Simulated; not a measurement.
Born–Oppenheimer molecular dynamics of AlClH₃N (6 atoms, charge 0, multiplicity 1). It starts from a rough guess of a transition structure, not a stationary point.

Theory: UKS revPBE-D4/def2-SVP.

```
ensemble                      : NVE (velocity Verlet)
time step                     : 0.5 fs
steps asked                   : 150
starting velocities drawn for : 1000 K
seed                          : 641642
```

Frames 2.5 fs apart, positions in Å, forces in eV/Å.

Velocities at 35.0 fs (Å/ps):

```
Al 11.99 -9.57 -11.54
H -82.42 -58.99 -44.57
N -3.04 9.70 9.62
H -41.79 9.60 10.41
Cl -4.21 5.50 6.13
H -6.56 -22.64 -6.00
```

```xyz
6
Properties=species:S:1:pos:R:3:forces:R:3 time_fs=35.0 energy_less_start_eV=-1.070 T=3070
Al 0.251 0.407 0.500 0.65 -1.15 -1.31
H 1.389 -0.444 -0.364 0.18 0.66 0.71
N -1.084 -0.464 -0.578 1.11 -1.14 -0.84
H -0.578 -1.243 -1.363 -1.93 2.93 3.04
Cl 1.121 1.858 2.107 -1.30 -1.22 -1.37
H -2.142 -0.515 -0.566 1.30 -0.08 -0.23
6
Properties=species:S:1:pos:R:3:forces:R:3 time_fs=37.5 energy_less_start_eV=-1.430 T=3749
Al 0.281 0.382 0.470 0.01 -0.69 -0.77
H 1.198 -0.572 -0.455 1.10 0.54 0.60
N -1.090 -0.443 -0.555 -0.50 0.35 0.71
H -0.728 -1.140 -1.254 0.18 0.77 0.82
Cl 1.109 1.871 2.121 -1.22 -1.46 -1.64
H -2.122 -0.569 -0.583 0.43 0.48 0.27
6
Properties=species:S:1:pos:R:3:forces:R:3 time_fs=40.0 energy_less_start_eV=-0.702 T=2370
Al 0.312 0.355 0.439 -0.36 -0.22 -0.23
H 1.070 -0.668 -0.511 1.67 0.36 0.44
N -1.099 -0.416 -0.527 -2.22 5.91 6.14
H -0.849 -1.031 -1.137 3.62 -5.23 -5.25
Cl 1.096 1.881 2.132 -1.13 -1.63 -1.84
H -2.084 -0.594 -0.584 -1.58 0.82 0.74
6
Properties=species:S:1:pos:R:3:forces:R:3 time_fs=42.5 energy_less_start_eV=-1.062 T=3048
Al 0.342 0.328 0.406 -0.26 0.16 0.27
H 1.040 -0.742 -0.539 1.72 0.34 0.42
N -1.116 -0.372 -0.480 -0.22 -1.63 -1.31
H -0.804 -1.130 -1.230 0.10 1.95 1.89
Cl 1.080 1.888 2.140 -1.02 -1.72 -1.94
H -2.122 -0.572 -0.544 -0.32 0.91 0.67
6
Properties=species:S:1:pos:R:3:forces:R:3 time_fs=45.0 energy_less_start_eV=-0.888 T=2720
Al 0.371 0.301 0.374 -0.10 0.36 0.62
H 1.111 -0.795 -0.542 1.31 0.48 0.48
N -1.134 -0.332 -0.435 -0.27 -2.83 -2.46
H -0.738 -1.151 -1.247 -1.18 3.01 2.99
Cl 1.063 1.893 2.145 -0.90 -1.78 -2.01
H -2.178 -0.497 -0.464 1.14 0.76 0.38
6
Properties=species:S:1:pos:R:3:forces:R:3 time_fs=47.5 energy_less_start_eV=-1.602 T=4083
Al 0.400 0.275 0.344 -0.04 0.58 0.98
H 1.259 -0.818 -0.516 0.64 0.66 0.53
N -1.153 -0.303 -0.400 0.80 -0.57 -0.38
H -0.738 -1.003 -1.097 -0.97 0.86 0.88
Cl 1.044 1.894 2.147 -0.80 -1.83 -2.07
H -2.179 -0.378 -0.362 0.38 0.29 0.05
6
Properties=species:S:1:pos:R:3:forces:R:3 time_fs=50.0 energy_less_start_eV=-1.173 T=3283
Al 0.429 0.251 0.316 0.20 0.97 1.52
H 1.444 -0.803 -0.459 -0.06 0.76 0.50
N -1.170 -0.274 -0.364 -0.94 5.96 5.99
H -0.771 -0.842 -0.932 2.41 -5.82 -5.79
Cl 1.024 1.892 2.144 -0.71 -1.85 -2.11
H -2.159 -0.241 -0.256 -0.89 -0.02 -0.11
6
Properties=species:S:1:pos:R:3:forces:R:3 time_fs=52.5 energy_less_start_eV=-1.597 T=4078
Al 0.458 0.228 0.291 0.29 1.27 1.89
H 1.628 -0.743 -0.373 -0.48 0.65 0.33
N -1.187 -0.226 -0.310 3.28 -0.57 -0.48
H -0.729 -0.923 -1.008 -2.32 0.77 0.77
Cl 1.002 1.887 2.139 -0.63 -1.80 -2.07
H -2.182 -0.105 -0.157 -0.14 -0.32 -0.43
6
Properties=species:S:1:pos:R:3:forces:R:3 time_fs=55.0 energy_less_start_eV=-1.229 T=3379
Al 0.488 0.209 0.270 0.25 1.57 2.17
H 1.784 -0.644 -0.268 -0.62 0.38 0.07
N -1.192 -0.179 -0.256 2.39 -2.19 -2.11
H -0.795 -0.993 -1.073 -2.64 2.56 2.53
Cl 0.980 1.880 2.130 -0.57 -1.74 -2.02
H -2.211 0.012 -0.084 1.19 -0.58 -0.64
6
Properties=species:S:1:pos:R:3:forces:R:3 time_fs=57.5 energy_less_start_eV=-1.759 T=4396
Al 0.519 0.193 0.255 0.12 1.99 2.52
H 1.904 -0.524 -0.158 -0.53 0.04 -0.20
N -1.187 -0.141 -0.209 1.64 -2.00 -1.95
H -1.014 -0.919 -0.996 -1.32 1.82 1.77
Cl 0.956 1.869 2.117 -0.53 -1.69 -1.97
H -2.178 0.097 -0.045 0.63 -0.15 -0.17
6
Properties=species:S:1:pos:R:3:forces:R:3 time_fs=60.0 energy_less_start_eV=-1.741 T=4370
Al 0.550 0.181 0.244 -0.17 2.24 2.66
H 1.992 -0.400 -0.060 -0.29 -0.27 -0.42
N -1.174 -0.109 -0.170 2.08 1.84 2.01
H -1.309 -0.764 -0.840 -0.22 -3.31 -3.31
Cl 0.932 1.855 2.101 -0.51 -1.64 -1.92
H -2.113 0.178 -0.012 -0.88 1.15 0.98
6
Properties=species:S:1:pos:R:3:forces:R:3 time_fs=62.5 energy_less_start_eV=-1.737 T=4350
Al 0.580 0.174 0.240 -0.31 2.27 2.60
H 2.063 -0.293 0.013 -0.13 -0.46 -0.55
N -1.154 -0.074 -0.127 -1.49 -1.46 -1.68
H -1.614 -0.743 -0.816 1.70 0.13 0.37
Cl 0.907 1.839 2.082 -0.49 -1.57 -1.84
H -2.083 0.321 0.074 0.72 1.09 1.10
```

Of the whole run (75 fs, mean temperature of the second half 3846 K): The conserved energy stayed within 2 meV per atom of its start (net change 0.34 meV per atom), so the integration is sound. The system heated up, since it started high on the potential surface and ran downhill. A run of 0.075 ps of so small a system gives no equilibrium averages. The orbitals stay closed-shell, which can raise the energy where a bond breaks towards radicals; this wasn't checked here.

Run time: 3.7 min on 1 thread of Intel(R) Xeon(R) Platinum 8488C (Sapphire Rapids), on a shared host, peak memory 0.14 GiB.
